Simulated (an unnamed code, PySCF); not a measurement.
Wanted: the gas-phase enthalpy of formation of FC1(F)CCO1 [2,2-difluorooxetane] at 298 K. Reaction (SMILES): FC1(F)CCO1 + 5 C (CH4) + O (H2O) -> 2 CC (C2H6) [ethane] + 2 CF (CH3F) [fluoromethane] + 2 CO (CH4O); bond separation energy.

Each molecule is optimised on its own at B3LYP-D3(BJ)/def2-TZVP (unnamed code), one conformer each, not searched for the lowest. Valence correlation only, unless marked. Open shells are spin-unrestricted. Spin-orbit coupling is left out. Non-relativistic. Basis-set limits of correlation are two-point, X^-3; Hartree-Fock from the larger set. The bracket is a focal-point correction in the basis named. Thermal terms are rigid-rotor harmonic-oscillator values from B3LYP-D3(BJ) frequencies (unnamed code or PySCF) at 298.15 K and 1 atm. 1 Eh = 627.5095 kcal/mol. PBE is always shown; the other two functionals were drawn at random. The atomisation route leaves out scalar relativity and anharmonic zero-point terms, the atoms' spin-orbit terms, and in the frozen-core level the core correlation. Atomic data: G2/97 table in ASE.

Tabulated enthalpies of formation of the partners: C (CH4) -17.8 kcal/mol, ATcT 1.112; CC (C2H6) -20.0 kcal/mol, ATcT 1.112; CF (CH3F) -56.5 kcal/mol, ATcT 1.112; CO (CH4O) -48.0 kcal/mol, ATcT 1.112; O (H2O) -57.8 kcal/mol, ATcT 1.112.

```tsv
level	computed ΔH of the reaction (kcal/mol)	ΔHf by atomisation and measured atoms (kcal/mol)
PBE/def2-TZVPD (unnamed code)	32.3	-170.3
r2SCAN-D4/def2-TZVPD (unnamed code + dftd4)	35.2	-140.9
B3LYP-D3(BJ)/def2-TZVPD (unnamed code + dftd3)	28.4	-130.3
RI-MP2/CBS(cc-pVTZ,cc-pVQZ)+[CCSD(T)-MP2]/cc-pVTZ (unnamed code)	32.4	-135.7
```

Task: Derive ΔHf from the reaction at each level, and compare how far the levels part by the two routes.

Result: 
The partners sum to -102.2 kcal/mol (products minus other reactants), so ΔHf = (-102.2 - ΔH):
- PBE/def2-TZVPD: -134.5
- r2SCAN-D4/def2-TZVPD: -137.4
- B3LYP-D3(BJ)/def2-TZVPD: -130.6
- RI-MP2/CBS(cc-pVTZ,cc-pVQZ)+[CCSD(T)-MP2]/cc-pVTZ: -134.6
All levels span 6.8 kcal/mol by the reaction and 40.0 by atomisation; without PBE they span 6.8 and 10.6. The target has no sound value in the tables used.
